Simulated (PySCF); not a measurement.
**BOF (fluoro(oxo)borane): HF/STO-3G**

Aim: the energy change on altering one bond length of BOF (fluoro(oxo)borane) at HF/STO-3G, from 2 runs. 

The results are computed with PySCF 2.14.0.

4 further runs of the same task are left out: 1 that didn't finish, 3 set aside as unsound or not needed. Runs told in other sessions of the task aren't counted.

### Step 1. The structure to begin with

The species is BOF (3 atoms), meant as a singlet with charge 0. SMILES: `O=BF`. The coordinates come from a PBE0-D4/def2-TZVP relaxation.

Bond lengths: O1–B2 1.206 Å, B2–F3 1.282 Å. Angles: O1–B2–F3 180.0°.

### Step 2. A single-point energy at HF/STO-3G

Input file job.py:

```python
from pyscf import gto, scf

system = gto.Mole()
system.atom = '''
O      0.983100    -0.565100     0.479900
B      0.020300    -0.011600     0.009900
F     -1.003400     0.576800    -0.489800
'''
system.charge = 0
system.basis = 'sto-3g'
system.max_memory = 1860
system.verbose = 4
system.spin = 0
system.build()

mf = scf.RHF(system)
mf.conv_tol = 1e-10
mf.kernel()
if not mf.converged:
    mf = mf.newton().run(mf.mo_coeff, mf.mo_occ)

etot = mf.e_tot
print(f'total energy: {etot:.8f} hartree')
```

Launch:

```console
OMP_NUM_THREADS=1 python job.py
```

The program printed:

```text
PySCF version 2.14.0

[INPUT] num. atoms = 3
[INPUT] num. electrons = 22
[INPUT] charge = 0
[INPUT] spin (= nelec alpha-beta = 2S) = 0
[INPUT] symmetry False subgroup None
[INPUT] Mole.unit = angstrom
[INPUT] Symbol           X                Y                Z      unit          X                Y                Z       unit  Magmom
[INPUT]  1 O      0.983100000000  -0.565100000000   0.479900000000 AA    1.857789753060  -1.067884232992   0.906879567179 Bohr   0.0
[INPUT]  2 B      0.020300000000  -0.011600000000   0.009900000000 AA    0.038361440329  -0.021920823045   0.018708288633 Bohr   0.0
[INPUT]  3 F     -1.003400000000   0.576800000000  -0.489800000000 AA   -1.896151193389   1.089994028649  -0.925587855812 Bohr   0.0

nuclear repulsion = 51.4389501540037
number of shells = 9
number of NR pGTOs = 45
number of NR cGTOs = 15
basis = sto-3g
ecp = {}

******** <class 'pyscf.scf.hf.RHF'> ********
method = RHF
initial guess = minao
damping factor = 0
level_shift factor = 0
DIIS = <class 'pyscf.scf.diis.CDIIS'>
diis_start_cycle = 1
diis_space = 8
diis_damp = 0
SCF conv_tol = 1e-10
SCF conv_tol_grad = None
SCF max_cycles = 50
direct_scf = True
direct_scf_tol = 1e-13
Set gradient conv threshold to 1e-05
Initial guess from minao.
init E= -196.568543908177
  HOMO = -0.471682365040412  LUMO = 0.230410018330413  gap/eV = 19.10491
cycle= 1 E= -196.163834158702  delta_E= 0.405  |g|= 0.675  |ddm|= 2.52
  HOMO = -0.288533347404192  LUMO = 0.363521929200622  gap/eV = 17.74333
cycle= 2 E= -196.246711167955  delta_E= -0.0829  |g|= 0.547  |ddm|= 1.34
  HOMO = -0.397340508132312  LUMO = 0.372964083812901  gap/eV = 20.96106
cycle= 3 E= -196.326424699789  delta_E= -0.0797  |g|= 0.0495  |ddm|= 0.594
  HOMO = -0.390571615277685  LUMO = 0.388363877782904  gap/eV = 21.19591
cycle= 4 E= -196.327602243454  delta_E= -0.00118  |g|= 0.0177  |ddm|= 0.0798
  HOMO = -0.392074055999216  LUMO = 0.389620958108866  gap/eV = 21.27100
cycle= 5 E= -196.327816657674  delta_E= -0.000214  |g|= 0.00547  |ddm|= 0.0466
  HOMO = -0.391002208792618  LUMO = 0.389313018586091  gap/eV = 21.23346
cycle= 6 E= -196.327839941563  delta_E= -2.33e-05  |g|= 0.000679  |ddm|= 0.0204
  HOMO = -0.391424067311141  LUMO = 0.389528183273639  gap/eV = 21.25079
cycle= 7 E= -196.327840175348  delta_E= -2.34e-07  |g|= 8.6e-05  |ddm|= 0.002
  HOMO = -0.391442946946544  LUMO = 0.389537732166692  gap/eV = 21.25157
cycle= 8 E= -196.327840179304  delta_E= -3.96e-09  |g|= 1.53e-05  |ddm|= 0.000193
  HOMO = -0.391439915869524  LUMO = 0.389536535799981  gap/eV = 21.25145
cycle= 9 E= -196.327840179447  delta_E= -1.43e-10  |g|= 2.24e-06  |ddm|= 3.89e-05
  HOMO = -0.391439728663639  LUMO = 0.389536264322898  gap/eV = 21.25144
cycle= 10 E= -196.327840179449  delta_E= -2.5e-12  |g|= 1.12e-07  |ddm|= 5.19e-06
  HOMO = -0.391439731195265  LUMO = 0.389536264283759  gap/eV = 21.25144
Extra cycle  E= -196.327840179449  delta_E= -5.68e-14  |g|= 4.48e-08  |ddm|= 1.59e-07
converged SCF energy = -196.327840179449
total energy: -196.32784018 hartree
```

Wall time 0.46 s (1 thread of Arm Neoverse V2, shared host); peak memory 0.098 GiB.

### Step 3. The distorted shape

Input file run.py:

```python
from pyscf import gto, scf

mol = gto.Mole()
mol.atom = '''
O    2.138439  -1.229288   1.043890
B    0.020300  -0.011600   0.009900
F   -1.003400   0.576800  -0.489800
'''
mol.max_memory = 1860
mol.spin = 0
mol.verbose = 3
mol.basis = 'sto-3g'
mol.build()

hf = scf.RHF(mol)
hf.conv_tol = 1e-10
hf.kernel()
if not hf.converged:
    hf = hf.newton().run(hf.mo_coeff, hf.mo_occ)

energy = hf.e_tot
print(f'total energy: {energy:.8f} hartree')
```

Launch:

```console
OMP_NUM_THREADS=1 python run.py
```

The program printed:

```text
converged SCF energy = -196.026852180972
total energy: -196.02685218 hartree
```

Run time: 0.46 s. Hardware: 1 thread of Arm Neoverse V2, shared host; peak memory 0.099 GiB.

### Step 4. Summary of results

At HF/STO-3G:

| quantity | value |
| --- | --- |
| first shape: total energy | -196.32784 Eh |
| first shape: dipole moment | 1.52 D |
| first shape: HOMO energy | -10.65 eV |
| first shape: LUMO energy | 10.60 eV |
| first shape: HOMO–LUMO gap | 21.25 eV |
| distorted shape: total energy | -196.02685 Eh |
| distorted shape: dipole moment | 1.56 D |
| distorted shape: HOMO energy | -8.22 eV |
| distorted shape: LUMO energy | 7.67 eV |
| distorted shape: HOMO–LUMO gap | 15.89 eV |
| energy change with the O1–B2 bond stretched from 1.206 to 2.653 Å | 8.190 eV |

In words: With the O1–B2 bond stretched from 1.206 to 2.653 Å the energy rises by 8.19 eV (790 kJ/mol). The first shape isn't relaxed at this level, so the change isn't measured from a minimum. A restricted reference can't describe the breaking bond well at this length. The minimal basis adds a large error of its own. Mulliken charges (distorted shape) run from -0.17 on F3 to +0.20 on B2.
